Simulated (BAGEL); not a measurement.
**UHF/6-31G(d) (density fitting with qzvpp-jkfit, spherical functions) run of C4H3S (SMILES [c]1cccs1)**

Aim: the energy change on altering one bond length of C4H3S at UHF/6-31G* (density fitting with qzvpp-jkfit, spherical functions), from 2 runs. 

The results are computed with BAGEL 1.2.2.

2 further runs of the same task are left out: 2 that didn't finish. Runs told in other sessions of the task aren't counted.

**1. The molecule**

The species is C4H3S (8 atoms), meant as a doublet with charge 0. As SMILES, `[c]1cccs1`. The shape is that of a PBE0-D4/def2-TZVP optimisation.

Bond lengths: C1–C2 1.350 Å, C2–C3 1.428 Å, C3–C4 1.363 Å, C1–S5 1.688 Å, C4–S5 1.720 Å, C2–H6 1.081 Å, C3–H7 1.083 Å, C4–H8 1.080 Å. Some angles: C1–C2–C3 109.2°, C2–C1–S5 115.7°, C2–C3–C4 113.3°, C3–C4–S5 111.6°, C1–S5–C4 90.1°, C1–C2–H6 125.8°, C3–C2–H6 125.0°, C2–C3–H7 123.4°, C4–C3–H7 123.3°, C3–C4–H8 128.4°.

**2. A single-point energy at UHF/6-31G(d) (density fitting with qzvpp-jkfit, spherical functions)**

File input.json:

```json
{ "bagel": [

{
  "title": "molecule",
  "basis": "6-31gs.json",
  "df_basis": "qzvpp-jkfit",
  "angstrom": "true",
  "geometry": [
    { "atom": "C", "xyz": [   -0.858500,    1.320200,    0.270300 ] },
    { "atom": "C", "xyz": [    0.290400,    0.823000,    0.775800 ] },
    { "atom": "C", "xyz": [    0.588100,   -0.417900,    0.134800 ] },
    { "atom": "C", "xyz": [   -0.336000,   -0.778300,   -0.799700 ] },
    { "atom": "S", "xyz": [   -1.596900,    0.385100,   -0.925600 ] },
    { "atom": "H", "xyz": [    0.894500,    1.284900,    1.543800 ] },
    { "atom": "H", "xyz": [    1.461300,   -1.014100,    0.367400 ] },
    { "atom": "H", "xyz": [   -0.350600,   -1.660000,   -1.422700 ] }
  ]
},
{ "title": "uhf", "nopen": 1 },
{ "title": "print", "file": "orbitals.molden", "orbitals": "true" }

]}
```

The basis set 6-31G* is read from a file made from the Basis Set Exchange's data (not shown).

On the command line:

```
$ BAGEL_NUM_THREADS=1 BAGEL input.json > input.out
```

What it wrote:

```text
* using 1 threads per process

  ===============================================================
  ===============================================================

  *** Geometry ***

  { "atom" : "C", "xyz" : [     -1.622330,      2.494816,      0.510793 ] },
  { "atom" : "C", "xyz" : [      0.548776,      1.555245,      1.466050 ] },
  { "atom" : "C", "xyz" : [      1.111348,     -0.789717,      0.254735 ] },
  { "atom" : "C", "xyz" : [     -0.634948,     -1.470774,     -1.511214 ] },
  { "atom" : "S", "xyz" : [     -3.017704,      0.727734,     -1.749131 ] },
  { "atom" : "H", "xyz" : [      1.690360,      2.428109,      2.917359 ] },
  { "atom" : "H", "xyz" : [      2.761457,     -1.916371,      0.694285 ] },
  { "atom" : "H", "xyz" : [     -0.662538,     -3.136945,     -2.688513 ] },

  Number of auxiliary basis functions:      482

  Since a DF basis is specified, we compute 2- and 3-index integrals:
    o Being stored without compression. Storage requirement is 0.025 GB

  Number of basis functions:       80
  Number of electrons      :       43

    * METHOD: MOLECULE                             0.25

  *** Open-shell HF ***

  === Nuclear Repulsion ===
   193.5746207242

      * DIIS with orbital gradients will be used.

  === UHF iteration (6-31gs.json) ===
      0       -550.49689657          0.02714529           0.14
      1       -550.59754623          0.01417756           0.14
      2       -550.61800353          0.00892905           0.14
      3       -550.62909669          0.00184187           0.14
      4       -550.63091716          0.00062529           0.14
      5       -550.63149361          0.00030202           0.14
      6       -550.63235849          0.00011224           0.15
      7       -550.63297331          0.00008899           0.15
      8       -550.63342698          0.00008323           0.14
      9       -550.63405123          0.00008349           0.14
[... 18 lines of this table left out ...]
     28       -550.63748644          0.00000004           0.14
     29       -550.63748644          0.00000002           0.14
     30       -550.63748644          0.00000001           0.14
     31       -550.63748644          0.00000001           0.15
    * SCF iteration converged.

    * S^2 (UHF) is 1.1471

    * Permanent dipole moment:
           (   -0.441051,     0.295777,    -0.121209) a.u.

    * METHOD: UHF                                  4.78

    * METHOD: PRINT                                0.01

  ===============================================================
```

Wall time 5.4 s (1 thread of Arm Neoverse V1, shared host); peak memory 0.11 GiB.

**3. The distorted shape, same level**

File calc.json:

```json
{ "bagel": [

{
  "title": "molecule",
  "basis": "6-31gs.json",
  "df_basis": "qzvpp-jkfit",
  "angstrom": true,
  "geometry": [
    { "atom": "C", "xyz": [      -1.039713,       1.181643,       0.039921 ] },
    { "atom": "C", "xyz": [       0.109187,       0.684443,       0.545421 ] },
    { "atom": "C", "xyz": [       0.406887,      -0.556457,      -0.095579 ] },
    { "atom": "C", "xyz": [      -0.517213,      -0.916857,      -1.030079 ] },
    { "atom": "S", "xyz": [      -1.778113,       0.246543,      -1.155979 ] },
    { "atom": "H", "xyz": [       0.894500,       1.284900,       1.543800 ] },
    { "atom": "H", "xyz": [       1.280087,      -1.152657,       0.137021 ] },
    { "atom": "H", "xyz": [      -0.531813,      -1.798557,      -1.653079 ] }
  ]
},

{ "title": "uhf", "nopen": 1 },

{ "title": "print", "file": "orbitals.molden", "orbitals": true }

]}
```

The basis set 6-31G* is read from a file made from the Basis Set Exchange's data (not shown).

On the command line:

```
$ BAGEL_NUM_THREADS=1 BAGEL calc.json > calc.out
```

What it wrote:

```text
* using 1 threads per process

  ===============================================================
  ===============================================================

  *** Geometry ***

  { "atom" : "C", "xyz" : [     -1.964773,      2.232982,      0.075440 ] },
  { "atom" : "C", "xyz" : [      0.206334,      1.293410,      1.030696 ] },
  { "atom" : "C", "xyz" : [      0.768905,     -1.051551,     -0.180618 ] },
  { "atom" : "C", "xyz" : [     -0.977391,     -1.732609,     -1.946567 ] },
  { "atom" : "S", "xyz" : [     -3.360147,      0.465899,     -2.184484 ] },
  { "atom" : "H", "xyz" : [      1.690360,      2.428109,      2.917359 ] },
  { "atom" : "H", "xyz" : [      2.419014,     -2.178206,      0.258932 ] },
  { "atom" : "H", "xyz" : [     -1.004981,     -3.398780,     -3.123867 ] },

  Number of auxiliary basis functions:      482

  Since a DF basis is specified, we compute 2- and 3-index integrals:
    o Being stored without compression. Storage requirement is 0.025 GB

  Number of basis functions:       80
  Number of electrons      :       43

    * METHOD: MOLECULE                             0.26

  *** Open-shell HF ***

  === Nuclear Repulsion ===
   192.2760671475

      * DIIS with orbital gradients will be used.

  === UHF iteration (6-31gs.json) ===
      0       -550.45164827          0.02673730           0.14
      1       -550.55179103          0.01386106           0.14
      2       -550.57168066          0.00894288           0.15
      3       -550.58253919          0.00187800           0.15
      4       -550.58442705          0.00066352           0.14
      5       -550.58502148          0.00030321           0.14
      6       -550.58591812          0.00011857           0.14
      7       -550.58654236          0.00009523           0.14
      8       -550.58701442          0.00008734           0.14
      9       -550.58765993          0.00008798           0.15
[... 19 lines of this table left out ...]
     29       -550.59144388          0.00000004           0.14
     30       -550.59144388          0.00000002           0.14
     31       -550.59144388          0.00000001           0.14
     32       -550.59144388          0.00000001           0.15
    * SCF iteration converged.

    * S^2 (UHF) is 1.1676

    * Permanent dipole moment:
           (   -0.400827,     0.331883,    -0.066363) a.u.

    * METHOD: UHF                                  4.95

    * METHOD: PRINT                                0.01

  ===============================================================
```

It took 5.4 s on 1 thread of Arm Neoverse V1, shared host; peak memory 0.11 GiB.

**4. Summary of results**

At UHF/6-31G* (density fitting with qzvpp-jkfit, spherical functions):

| quantity | value |
| --- | --- |
| first shape: total energy | -550.63749 Eh |
| first shape: dipole moment | 1.38 D |
| first shape: ⟨S²⟩ | 1.147 |
| distorted shape: total energy | -550.59144 Eh |
| distorted shape: dipole moment | 1.33 D |
| distorted shape: ⟨S²⟩ | 1.168 |
| energy change with the C2–H6 bond stretched from 1.081 to 1.405 Å | 1.253 eV |

What this shows: With the C2–H6 bond stretched from 1.081 to 1.405 Å the energy rises by 1.25 eV (29 kcal/mol). The first shape isn't relaxed at this level, so the change isn't measured from a minimum. ⟨S²⟩ (first shape) is 1.15 where a pure doublet has 0.75: the reference is spin-contaminated. ⟨S²⟩ (distorted shape) is 1.17 where a pure doublet has 0.75: the reference is spin-contaminated.
